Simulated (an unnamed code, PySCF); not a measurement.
Constitutional and geometric isomers with formula C3H7Cl. All species are isolated molecules in the gas phase. One relaxed conformer stands for each flexible species; it need not be the lowest. Strings in code marks are SMILES.

Quantity: vertical ionisation energy (energy after one electron is removed minus that of the parent at the parent's geometry), in eV.

Level 1: PBE-D3(BJ)/def2-TZVP // PBE0-D3(BJ)/def2-TZVP (PySCF)
Level 2: minus the HOMO energy of HF/3-21G // PBE0-D3(BJ)/def2-TZVP (PySCF)
Level 3: minus the HOMO energy of HF/STO-3G // PBE0-D3(BJ)/def2-TZVP (PySCF)
Level 4: HF/cc-pVTZ // PBE0-D3(BJ)/def2-TZVP (unnamed code)

```json
[
 {"species": "`CC(C)Cl`", "level 1": "10.39", "level 2": "11.58", "level 3": "10.00", "level 4": "9.83"}
]
```
